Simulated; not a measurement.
SrZn: from a trial structure to a relaxed crystal

Computed with an electronic-structure code, DFT PBE, scalar-relativistic, plane waves, PAW. Cutoff 420 eV, Γ-centred k mesh, Gaussian smearing, no spin polarisation in the final step.

The start puts SrZn on the CuPt (L1_1) structure type (R-3m, No. 166), with Sr in place of Cu, Zn in place of Pt, at a guessed volume.

```yaml
crystal:
  lattice:
    - [1.77859, 1.02687, 5.66513]
    - [-1.77859, 1.02687, 5.66513]
    - [0.00000, -2.05373, 5.66513]
  atoms:
    - { symbol: Sr, position: [0.00000, 0.00000, 0.00000] }
    - { symbol: Zn, position: [0.50000, 0.50000, 0.50000] }
```

Cell and atoms relax at zero pressure; the relaxation can't lower the symmetry of the start.

Formation energies are uncorrected and refer to the elements' standard structures at the same level.

Question: Describe the relaxed structure.

Answer: It ends in Fm-3m (No. 225). The result has the rock salt structure. Conventional cell: a = 6.570 Å. Sr has 6 Zn at 3.29 Å; around Zn lie 6 Sr at 3.29 Å.

```cif
data_structure
_symmetry_space_group_name_H-M 'Fm-3m'
_symmetry_Int_Tables_number 225
_cell_length_a 6.5703
_cell_length_b 6.5703
_cell_length_c 6.5703
_cell_angle_alpha 90.000
_cell_angle_beta 90.000
_cell_angle_gamma 90.000
_cell_volume 283.63
loop_
_atom_site_label
_atom_site_type_symbol
_atom_site_symmetry_multiplicity
_atom_site_Wyckoff_symbol
_atom_site_fract_x
_atom_site_fract_y
_atom_site_fract_z
_atom_site_occupancy
Sr1 Sr 4 a 0.00000 0.00000 0.00000 1
Zn1 Zn 4 b 0.50000 0.00000 0.00000 1
```

Question: What are its volume, energy, density and gap?

Answer: The volume per atom is 35.45 Å³ and the density is 3.58 g/cm³. The energy over the elements is -0.05 eV/atom and the gap on the 12×12×12 mesh is 0 eV (a metal).

The final run used a 12×12×12 mesh on its 2-atom cell and 0.10 eV smearing. The k mesh leaves about 4 meV/atom of noise in metals. Symmetry constrained the relaxation, so the result can be a saddle point.

Cost: 5 timed runs behind this took 2.2 s to 11 min of wall time each (median 10 s), on one thread of Arm Neoverse V1 (where recorded). Among them: PBE single point, 2.2 s; PBE cell relaxation (2 runs), 33 s to 11 min each. Launch command of the longest: `dft run input.yaml --threads 1 --pin off --max-ram 2560MiB --backend cpu --events-out ev --progress --plain --runs-dir out`. This isn't a like-for-like benchmark. Some hosts were shared, and the program was a development build.
